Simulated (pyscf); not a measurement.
A first-order saddle from PySCF, ωB97X-D3(BJ)/def2-SVP:

```
Nb
O 1 1.6846
O 1 1.8942 2 108.13
H 3 0.9616 1 134.08 2 27.61
O 1 1.8944 2 109.86 3 -111.13
H 5 0.9616 1 135.28 2 -7.12
O 1 2.1372 2 102.32 3 151.38
H 7 0.9667 1 118.26 2 16.04
H 7 1.2300 8 114.58 1 79.04
H 9 1.0243 7 148.51 8 -124.86
```

Surface: singlet, charge 0. Lowest wavenumbers (cm⁻¹): 1169i, 94, 195, 199, 211.

What reaction is this the transition state of?

`[O]=[Nb]([OH])([OH])[OH]` + `[H][H]` ⇌ `[O]=[NbH]([OH])[OH]` + `[OH2]`, a four-centre exchange read from left to right: Nb–O, H–H broken and H–Nb, H–O formed. At ωB97M-D3(BJ)/def2-TZVP it lies +1.44 eV from the left side and +0.20 eV from the right (each side as separated species at their lowest minima found). On the product side the descent ends in an adduct with a Nb–O contact, 0.55 eV under the separated species and 0.66 eV under the saddle at ωB97X-D3(BJ)/def2-TZVP. What is counted as broken (Nb–O) persists as a longer contact in the product adduct; parting that adduct is a step of its own. At the saddle there is also a short H–Nb contact that neither side keeps. One saddle was located; it need not be the lowest between these sides. Elements past Kr carry the def2 core potentials, without spin-orbit coupling.
